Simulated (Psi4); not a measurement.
C4H3S, charge +1, triplet, at a GFN2-xTB geometry of the parent state (a state made from the parent by changing its charge; the spin is typed, not shown lowest).

Here is a job for Psi4.
```
memory 2 GB

molecule {
1 3
S    -0.00127787    0.06970181    1.20878531
C    -0.01316788    1.23910850   -0.02540317
C     0.01247167   -1.17275513    0.00395312
C    -0.00754797    0.76302635   -1.27874893
C     0.00761731   -0.66385036   -1.25401862
H     0.02325580   -2.19950722    0.31126409
H    -0.01339697    1.35042145   -2.17665447
H     0.01434834   -1.25931936   -2.14986897
}

set {
  basis 6-31g*
  reference uks
}

energy('r2scan')
print_variables()
```

Problem. What does this run give for the nuclear repulsion energy, total energy, number of basis functions?

Solution. 
- nuclear repulsion energy = 193.3826 Eh
- total energy = -551.854472 Ha
- number of basis functions = 85

These values belong to the state on which the SCF converged, which isn't shown to be the lowest.

Problem. Roughly what does it cost on one core?

Solution. around 21 core-seconds (rough).
